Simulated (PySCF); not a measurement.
Compounds:

A. SMILES CC(=O)C(=O)[SiH2][SiH2]P
B. SMILES C#CC#N
C. `C=C1C=CC=CC=C1`

Spectrum 1. ¹H NMR (400 MHz, computed): δ 4.31 (m, 2H), 3.99 (m, 2H), 2.31 (s, 3H), 0.78 (m, 2H). ¹³C{¹H} NMR (computed): δ 254.6 (C), 214.1 (C), 23.4 (CH3).

Spectrum 2. ¹H NMR (400 MHz, computed): δ 6.00 (d, 2H), 5.59 (m, 2H), 5.45 (m, 2H), 4.49 (s, 2H). ¹³C{¹H} NMR (computed): δ 154.9 (C), 148.8 (CH), 139.5 (CH), 133.8 (CH), 114.7 (CH2).

Spectrum 3. ¹H NMR (400 MHz, computed): δ 1.46 (s, 1H). ¹³C{¹H} NMR (computed): δ 111.4 (C), 77.3 (CH), 64.3 (C).

[PySCF: B3LYP/pcJ-1 coupling constants; geometry from GFN2-xTB; shieldings: GIAO PBE0/pcSseg-1; non-relativistic; in vacuum; one conformer; rapidly exchanging positions averaged]

Referencing at the same level of theory: ¹H and ¹³C against TMS. Multiplet labels drop J under 1 Hz and among equivalent protons, and merge close values. Unscaled 3J(H,H) run several per cent high. Splittings of carbon signals by F and P are missing where no couplings were computed. Where no couplings were computed, multiplicities follow the n + 1 count of equivalent neighbours, and m marks all less simple cases (inequivalent or close neighbours, rings, F or P nearby). Shifts are as computed. Against solution values, carbons near 30 ppm lie about +3 ppm off and those near 130 ppm about +5 ppm. Of 1211 compounds with measured shifts, 218 miss one by over three times the rms of a fit or turn the order of signals round; such compounds aren't used in these exercises.

Question: Which spectrum belongs to which compound?

Answer: 1–A, 2–C, 3–B.

- Spectrum 1 (A): 3 ¹³C signals; δC 214.1 is a ketone carbonyl carbon; δC 23.4 is a methyl carbon α to a carbonyl.
- Spectrum 2 (C): 5 ¹³C signals; δC 154.9 is a fully substituted alkene carbon; δC 148.8 is an alkene CH.
- Spectrum 3 (B): 3 ¹³C signals; δC 111.4 is a nitrile carbon; δC 77.3 is a terminal alkyne carbon.

Wall-clock times: B3LYP/pcJ-1 indirect spin-spin coupling (5 atoms), 3.8 s; PBE0/pcSseg-1 NMR shielding (3 runs, 5 to 17 atoms), 2.4 to 48 s each. They ran on one thread of Arm Neoverse V1 (where recorded). The times give a sense of scale, and aren't a controlled comparison. Some hosts were shared with other jobs.
